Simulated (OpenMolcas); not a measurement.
# singlet [BCl2]+ at 6 levels

Aim: a comparison of 6 runs (HF/def2-TZVP, B3LYP/6-31G*, B2PLYP/def2-TZVP, BLYP/def2-TZVP, M06-2X/def2-TZVP, TPSS/def2-TZVP) of singlet [BCl2]+. 

The results are computed with OpenMolcas 26.06.

1 further run of the same task is left out (set aside as unsound or not needed).

## 1. Starting point

[BCl2]+: 3 atoms, total charge +1, spin state singlet. SMILES of the parent species: `Cl[B]Cl`. The shape is that of a PBE0-D4/def2-TZVP optimisation. That shape belongs to the parent species and isn't relaxed for this state.

Bond lengths: Cl1–B2 1.720 Å, B2–Cl3 1.720 Å. Angles: Cl1–B2–Cl3 125.4°.

## 2. The energy at HF/def2-TZVP (run 1)

Input file run.input:

```
&GATEWAY
 BasLib=$CurrDir
 BasisSet
 Cl.def2-TZVP....
 Cl1 0.371500 -1.525600 0.030000 angstrom
 Cl3 0.081500 1.511100 0.213700 angstrom
 End of Basis
 BasisSet
 B.def2-TZVP....
 B2 -0.463900 -0.050300 -0.256900 angstrom
 End of Basis

&SEWARD

&SCF
 Charge=1
 Thresholds=1e-10 1e-07 1e-07 1e-05
 PrOrbitals=1 1
```

The basis set def2-TZVP is read from a file made from the Basis Set Exchange's data (not shown).

On the command line:

```console
export MOLCAS_MEM=1860
pymolcas run.input > run.log
```

What it wrote:

```text
--- Start Module: gateway ---
[...]
--- Stop Module: gateway /rc=_RC_ALL_IS_WELL_ ---
--- Start Module: seward ---
[...]
      Basis functions          105
--- Stop Module: seward /rc=_RC_ALL_IS_WELL_ ---
[...]
--- Start Module: scf ---
[...]
       Convergence after  18 Iterations
[...]
::    Total SCF energy                               -943.4133582568
[...]
      Total spin, S                                     0.0000000000
[...]
      Total electronic charge=   38.000000
      Total            charge=    1.000000
[...]
      Dipole Moment (debye):
      Origin of the operator (angstrom)=    0.1326   -0.0131    0.0703
                   X= -1.9470E+00               Y= -1.2163E-01               Z= -1.0682E+00           Total=  2.2241E+00
      Center of Charge (angstrom)
[...]
--- Stop Module: scf /rc=_RC_ALL_IS_WELL_ ---
[...]
```

It took 14 s on 1 thread of Intel Xeon Platinum 8488C (Sapphire Rapids), shared host; peak memory 0.6 GiB.

## 3. The energy at B3LYP/6-31G(d) (spherical functions) (run 2)

Input file test.input:

```
* BCl2 Kohn-Sham DFT
&GATEWAY
BASLIB=$CurrDir
COORD
3
angstrom
Cl       0.371500      -1.525600       0.030000
B       -0.463900      -0.050300      -0.256900
Cl       0.081500       1.511100       0.213700
BASIS=6-31Gs
GROUP=NoSym
&SEWARD
GRIDINPUT
Grid=UltraFine
End of Grid
&SCF
CHARGE=1
KSDFT=B3LYP
THRESHOLDS=1e-10 1e-07 1e-07 1e-05
PRORBITALS=1 2
```

The basis set 6-31G* is read from a file made from the Basis Set Exchange's data (not shown).

On the command line:

```console
export MOLCAS_MEM=1860
pymolcas test.input > test.log
```

What it wrote:

```text
--- Start Module: gateway ---
[...]
--- Stop Module: gateway /rc=_RC_ALL_IS_WELL_ ---
--- Start Module: seward ---
[...]
      Basis functions           50
--- Stop Module: seward /rc=_RC_ALL_IS_WELL_ ---
[...]
--- Start Module: scf ---
[...]
       Convergence after  17 Iterations
[...]
::    Total KS-DFT energy                            -944.9144594339
[...]
      Total spin, S                                     0.0000000000
[...]
      Total electronic charge=   38.000000
      Total            charge=    1.000000
[...]
      Dipole Moment (debye):
      Origin of the operator (angstrom)=    0.1326   -0.0131    0.0703
                   X= -1.4913E+00               Y= -9.3197E-02               Z= -8.1812E-01           Total=  1.7035E+00
      Center of Charge (angstrom)
[...]
--- Stop Module: scf /rc=_RC_ALL_IS_WELL_ ---
[...]
```

Run time: 7.5 s. Hardware: 1 thread of Intel Xeon Platinum 8488C (Sapphire Rapids), shared host; peak memory 0.38 GiB.

## 4. A single-point energy at B2PLYP/def2-TZVP (run 3)

Input file run.inp:

```
&gateway
 baslib=$CurrDir
 coord
 3
 angstrom
 Cl       0.371500      -1.525600       0.030000
 B       -0.463900      -0.050300      -0.256900
 Cl       0.081500       1.511100       0.213700
 basis=def2-TZVP
 group=NoSym

&seward
 gridinput
 Grid=UltraFine
 End of Grid

&scf
 charge=1
 ksdft=B2PLYP_SCF
 thresholds=1e-10 1e-07 1e-07 1e-05
 prorbitals=0

&mbpt2
 frozen=11
```

The basis set def2-TZVP is read from a file made from the Basis Set Exchange's data (not shown).

On the command line:

```console
export MOLCAS_MEM=1860
pymolcas run.inp > run.log
```

What it wrote:

```text
--- Start Module: gateway ---
[...]
--- Stop Module: gateway /rc=_RC_ALL_IS_WELL_ ---
[...]
      Basis functions          105
[...]
--- Start Module: scf ---
[...]
       Convergence after  16 Iterations
[...]
::    Total KS-DFT energy                            -944.5313703621
[...]
      Total spin, S                                     0.0000000000
[...]
      Total electronic charge=   38.000000
      Total            charge=    1.000000
[...]
      Dipole Moment (debye):
      Origin of the operator (angstrom)=    0.1326   -0.0131    0.0703
                   X= -1.6584E+00               Y= -1.0363E-01               Z= -9.0982E-01           Total=  1.8944E+00
      Center of Charge (angstrom)
[...]
--- Stop Module: scf /rc=_RC_ALL_IS_WELL_ ---
[...]
--- Start Module: mbpt2 ---
[...]
 ###    WARNING: MP2 implementation intended for RHF references only         ###
 ###############################################################################
MBPT2 WARNING: Reference function according to RunFile:KS-DFT
I'll assume you know what you're doing and continue
WARNING!
Default frozen orbitals as non valence orbitals is overwritten by user input.
Default values:  11
[...]
       Reference weight ( Cref**2 )         =        0.77251
::    Total MBPT2 energy                             -945.0891461156
[...]
      Total MBPT2 calculations                           0.43      0.49
--- Stop Module: mbpt2 /rc=_RC_ALL_IS_WELL_ ---
[...]
```

Run time: 24 s. Hardware: 1 thread of Intel Xeon Platinum 8488C (Sapphire Rapids), shared host; peak memory 0.59 GiB.

Runs 4 to 5 aren't shown in full; the table further down has their settings and results.

## 5. The energy at TPSS/def2-TZVP (run 6)

Input file job.input:

```
* BCl2 Kohn-Sham DFT
>>> EXPORT MOLCAS_PRINT=2

&GATEWAY
 BasLib = $CurrDir
 Coord
 3
 bohr
 Cl     0.70203326    -2.88296618     0.05669178
 B     -0.87664395    -0.09505322    -0.48547064
 Cl     0.15401268     2.85556515     0.40383447
 Basis = def2-TZVP
 Group = NoSym

&SEWARD
 GridInput
 Grid=UltraFine
 End of Grid

&SCF
 Charge = 1
 KSDFT = 2
 1.0 MGGA_X_TPSS
 1.0 MGGA_C_TPSS
 Thresholds = 1e-10 1e-07 1e-07 1e-05
 PrOrbitals = 0
```

The basis set def2-TZVP is read from a file made from the Basis Set Exchange's data (not shown).

On the command line:

```console
export MOLCAS_MEM=1860
pymolcas job.input > job.log
```

What it wrote:

```text
--- Start Module: gateway ---
[...]
--- Stop Module: gateway /rc=_RC_ALL_IS_WELL_ ---
--- Start Module: seward ---
[...]
      Basis functions          105
--- Stop Module: seward /rc=_RC_ALL_IS_WELL_ ---
[...]
--- Start Module: scf ---
[...]
       Convergence after  17 Iterations
[...]
::    Total KS-DFT energy                            -945.0159564238
[...]
      Total spin, S                                     0.0000000000
[...]
      Total electronic charge=   38.000000
      Total            charge=    1.000000
[...]
      Dipole Moment (debye):
      Origin of the operator (angstrom)=    0.1326   -0.0131    0.0703
                   X= -1.3174E+00               Y= -8.2342E-02               Z= -7.2274E-01           Total=  1.5049E+00
      Center of Charge (angstrom)
[...]
--- Stop Module: scf /rc=_RC_ALL_IS_WELL_ ---
[...]
```

Run time: 33 s. Hardware: 1 thread of Intel Xeon Platinum 8488C (Sapphire Rapids), shared host; peak memory 0.6 GiB.

## 6. All runs side by side

```tsv
run	level	integration grid	frozen core orbitals	energy (Eh)	HOMO energy (eV)	LUMO energy (eV)	HOMO–LUMO gap (eV)	wall time
1	HF/def2-TZVP	–	–	-943.413358	-19.44	-7.46	11.99	14 s
2	B3LYP/6-31G* (spherical functions)	UltraFine	–	-944.914459	-16.08	-11.34	4.73	7.5 s
3	B2PLYP/def2-TZVP	UltraFine	11	-944.681970	-17.41	-9.72	7.70	24 s
4	BLYP/def2-TZVP	UltraFine	–	-944.962605	-14.76	-11.75	3.01	26 s
5	M06-2X/def2-TZVP	UltraFine	–	-944.921410	-17.57	-10.07	7.50	30 s
6	TPSS/def2-TZVP	UltraFine	–	-945.015956	-15.05	-11.79	3.26	33 s
```

## 7. Summary of results

| quantity | value |
| --- | --- |
| run 6: total energy | -945.01596 Eh |
| run 6: HOMO energy | -15.05 eV |
| run 6: LUMO energy | -11.79 eV |
| run 6: HOMO–LUMO gap | 3.26 eV |

**Reading.** The HOMO–LUMO gap runs from 3.01 eV (BLYP/def2-TZVP) to 11.99 eV (HF/def2-TZVP). Exact exchange widens orbital gaps. For B2PLYP the log adds the whole second-order term; the table takes 0.27 of it, as the functional is defined. Totals of different functionals can't be ranked against each other. All runs together took 2.2 min, the longest 33 s.
